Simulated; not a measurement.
input.yaml

```yaml
crystal:
  periodic: [false, false, false]
  atoms:
    - { symbol: B, position_ang: [0.173484, -0.287175, 0.216893] }
    - { symbol: H, position_ang: [-0.387731, 0.360942, 1.210484] }
    - { symbol: H, position_ang: [1.320403, 0.109746, 0.298922] }
    - { symbol: F, position_ang: [-0.557981, -0.206822, -0.932927] }
    - { symbol: P, position_ang: [0.569059, -2.301528, 0.881384] }
    - { symbol: H, position_ang: [-0.759719, -2.854054, 0.747581] }
    - { symbol: H, position_ang: [0.824883, -2.477417, -0.523449] }
    - { symbol: H, position_ang: [-0.397999, -0.766092, 1.278412] }
basis:
  gaussian: { orbitals: def2-SVP }
hamiltonian:
  xc: pbe
  dispersion: d4
md:
  timestep: 0.5
  n_steps: 200
  ensemble: nve
  temperature: 100.0
  initial_velocities: maxwell_boltzmann
  seed: 3411
```

Command:

```bash
$ dft run input.yaml --threads 1 --pin off --max-ram 2048MiB --backend cpu --events-out ev --progress --plain --runs-dir out
```

Hardware: 1 thread of Intel(R) Xeon(R) 6975P-C (Granite Rapids) (shared host).

Roughly how long does this run take, and how much memory?

2.5 min, with a peak of 0.14 GiB, for 201 ionic steps.
